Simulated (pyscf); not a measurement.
Optimised with ωB97X-D3(BJ)/def2-SVP in PySCF.

Question: For •O–Sn(OH)(OH)–OH + methane (CH₄) -> HO–Sn(OH)(OH)–OH + methyl (CH₃•), a hydrogen abstraction (doublet surface; C–H broken, H–O formed), PBE/def2-TZVP gives ΔE‡ = -4.2 kcal/mol and ΔE = -11.9 kcal/mol (zero: the separated reactants). In which direction and how far do r²SCAN/def2-TZVP, PBE0-D3(BJ)/def2-TZVP, ωB97M-D3(BJ)/def2-TZVP move these?

Answer: r²SCAN: ΔE‡ = -2.2 kcal/mol, ΔE = -13.2 kcal/mol; PBE0-D3(BJ): ΔE‡ = -0.4 kcal/mol, ΔE = -11.8 kcal/mol; ωB97M-D3(BJ): ΔE‡ = 3.2 kcal/mol, ΔE = -11.8 kcal/mol. PBE's barrier lies under all of them, by 2.0 to 7.3 kcal/mol. Its reaction energy lies within 1.4 kcal/mol of all of them. On the product side the descent ends in a complex (not fully relaxed), 4.6 kcal/mol under the separated species and 17.2 kcal/mol under the saddle at ωB97X-D3(BJ)/def2-TZVP. At PBE, r²SCAN, PBE0-D3(BJ) this geometry lies under the separated reactants. These are single points on another level's saddle, and don't show where such a level's own saddle lies or whether it has one; a saddle can lie under the separated reactants where they first form a complex. This is the saddle that the search found; another between the same sides may lie lower. The angle at the transferred H is 161°. Elements past Kr carry the def2 core potentials, without spin-orbit coupling.
